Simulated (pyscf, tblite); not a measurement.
# Routes from `[SiH3+]` + `[OH2]`

Candidate steps break at most two bonds and form at most two. Each was searched with GFN2-xTB (tblite) first. Single points on ωB97X-D3(BJ)/def2-SVP structures (PySCF, gas phase). Energies: ωB97M-D3(BJ)/def2-TZVP, kJ/mol, from the separated reactants, singlet surface; ΔG‡ with ideal gas, 1 atm, RRHO with modes under 100 cm⁻¹ raised to 100, one conformer, R ln 2 for chiral ones without a mode under 150 cm⁻¹.

```json
[
 {"products": "HO⁺=SiH₂ + H₂", "type": "four-centre exchange", "ΔE‡": "-67.3", "ΔE": "-143.1", "ΔG‡ 298 K": "-31.5", "ΔG‡ 900 K": "48.1", "ν‡ (cm⁻¹)": "1524i"},
 {"products": "SiH₃⁺ + H₂O", "type": "four-centre exchange", "ΔE‡": "412.4", "ΔE": "0.0", "ΔG‡ 298 K": "434.6", "ΔG‡ 900 K": "514.7", "ν‡ (cm⁻¹)": "2320i"}
]
```

Row 1: On the reactant side the descent ends in an adduct with a O–Si contact, 256.1 kJ/mol under the separated species and 187.3 kJ/mol under the saddle at ωB97X-D3(BJ)/def2-TZVP. On the product side the descent ends in a bound adduct, 40.8 kJ/mol under the separated species and 114.4 kJ/mol under the saddle at ωB97X-D3(BJ)/def2-TZVP. Row 2: On the reactant side the descent ends in an adduct with a O–Si contact, 256.2 kJ/mol under the separated species and 687.5 kJ/mol under the saddle at ωB97X-D3(BJ)/def2-TZVP. On the product side the descent ends in an adduct with a O–Si contact, 256.2 kJ/mol under the separated species and 687.5 kJ/mol under the saddle at ωB97X-D3(BJ)/def2-TZVP. 

Candidates for which no direct saddle was found, with how the search ended (this doesn't prove that none exists):
- H₂O⁺–SiH₃: no maximum along the driven path

Plain bond fissions and candidates not yet searched are not listed, and one of them may be faster. Each barrier is that of the saddle found; lower ones may exist. One closed-shell reference is unstable to symmetry breaking; treat the single-reference values with care.
